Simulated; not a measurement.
Spin states of methane, started from a rough parent molecule geometry. Each multiplicity (1, 3) was relaxed separately, from its own PBE0/def2-TZVP geometry; that of the singlet:

```xyz
5

C      0.0000     0.0000     0.0000
H     -0.7293    -0.2794    -0.7598
H      0.1270     1.0822     0.0010
H     -0.3522    -0.3252     0.9785
H      0.9544    -0.4775    -0.2196
```

Charge 0. Energies are electronic, without zero-point terms. Runs at multiplicity 5 are not shown (unconverged, doubtful or too high), so this orders the listed states alone. The multiplicity alone is fixed; the spatial state is the one that the search reached.

Results with frozen-core CCSD(T)/def2-TZVP (unrestricted):

| state | ΔE (kcal/mol) | <S²> of the reference | point group | bonding | Hessian |
|---|---|---|---|---|---|
| singlet | 0.0 | 0.00 | Td | same bonds | minimum |
| triplet | 109.5 | 2.01 | C3v | separated CH3 + H (closest contact C···H 4.6 Å), [CH3].[H] | very flat minimum (lowest mode 15 cm⁻¹; its symmetry is not resolved) |

- singlet: Bond lengths (Å): C1–H2 1.091, C1–H3 1.091, C1–H4 1.091, C1–H5 1.091; angles (°): H2–C1–H3 109.5, H2–C1–H4 109.5, H2–C1–H5 109.5, H3–C1–H4 109.5, H3–C1–H5 109.5, H4–C1–H5 109.5.
- triplet: Bond lengths (Å): C1–H2 1.081, C1–H3 1.081, C1–H4 1.081; angles (°): H2–C1–H3 120.0, H2–C1–H4 120.0, H3–C1–H4 120.0; closest contact between the pieces: C1···H5 4.63.

triplet: Which piece holds the spin is not read from the run.
triplet: Distances between the pieces and their soft modes are only loosely converged.
